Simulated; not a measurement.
Input file:

```yaml
crystal:
  periodic: [false, false, false]
  atoms:
    - {symbol: H, position_ang: [-2.216811, 0.000000, 0.000000]}
    - {symbol: H, position_ang: [-1.399811, 0.000000, 0.000000]}
    - {symbol: B, position_ang: [0.204189, 0.000000, 0.000000]}
    - {symbol: H, position_ang: [0.713262, 0.000000, 1.077008]}
    - {symbol: H, position_ang: [0.713262, 0.000000, -1.077008]}
basis:
  gaussian: {orbitals: 6-31G}
magnetization: {spin_polarized: false, initial_magnetization: 1}
correlation: {method: fic_mrcisd_q_relaxed, electrons: outside_noble_gas, active_space: {window: {electrons: 3, orbitals: 2}, states: [{multiplicity: 2, weights: [0.5, 1, 0.5]}]}}
```

```sh
$ dft run in.yaml --threads 1 --pin off --events-out ev --progress --plain --max-ram 2393MiB
```

Output:

```
383 factors; integrals over basis functions are off by at most 9.3e-8 eV
mean field evaluation 1: about -729.5281 eV, gradient 9.0e0 eV
mean field evaluation 2: about -729.5242 eV, gradient 9.0e0 eV
mean field evaluation 4: about -730.1412 eV, gradient 6.8e-1 eV
mean field evaluation 8: about -730.1481 eV, gradient 1.5e-2 eV
mean field evaluation 16: about -729.4591 eV, gradient 1.6e-2 eV
mean field evaluation 32: about -729.4585 eV, gradient 3.8e-1 eV
mean field -730.14812804 eV, -26.8324487931 hartree, gradient 7.0e-7 eV, S^2 0.750000; 6 other end points of the search recorded, 0 dependent functions left out
reference -730.14812804 eV, -26.8324487931 hartree; 5, 4 occupied and 12, 13 virtual orbitals, 383 factors
Error: 3 states are sought, and the space of determinants holds 2 states of this symmetry and spin
```

The run gave no result to rely on (stopped by an error).

Ran on 1 thread of Arm Neoverse V2, shared host: 0.12 s wall, 0.06 GiB peak host memory.
